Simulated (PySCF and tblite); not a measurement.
C₄H₈F₂, numbered as in [CH3:1][C@@H:2]([F:3])[C@H:4]([CH3:5])[F:6]. Conformers came from 60 starts (ETKDG and KDG, MMFF94s, GFN2-xTB); geometries are PBE0-D3(BJ)/def2-SVP. Free energies are B3LYP-D3(BJ)/def2-TZVP (IEF-PCM, chloroform) single points with GFN2-xTB rigid-rotor and vibrational terms (modes under about 100 cm⁻¹ blended into free rotors). Symmetry numbers and mirror images are counted. Conformers within 2.5 kcal/mol (GFN2-xTB free energy) were kept, 4 at most. GIAO shieldings: WP04/pcSseg-1 (IEF-PCM, chloroform). Couplings: B3LYP/pcJ-1 (gas phase; spin-dipole term only for pairs with B, N, F, Si or P). Shifts are against TMS (¹H), TMS (¹³C), CFCl3 (¹⁹F) at the same level. Run with PySCF (density fitting) and tblite.

Torsions listed: F3–C2–C4–F6. Of a mirror pair one member is shown.

Two conformers hold nearly all the population. I: 73°; δ(H2/H4) = 4.59 ppm. II: 180°; δ(H2/H4) = 4.23 ppm. The average over the ensemble at 298.15 K is 4.48 ppm.

Question: What populations and free-energy difference follow from a two-state model?

Answer: p(I) = (4.48 − 4.23)/(4.59 − 4.23) = 0.69, so K = p(II)/p(I) = 0.44 and G(II) − G(I) = −RT ln K = 0.49 kcal/mol. One of the two counts twice, as a mirror pair, which this difference holds. The weights computed directly are 70.5 % and 29.5 %.

Time and hardware: the calculation behind this (14 atoms in its input) took 6.4 min on one thread of Intel Xeon at 2.5 GHz. The host was shared with other jobs, which can slow a run.
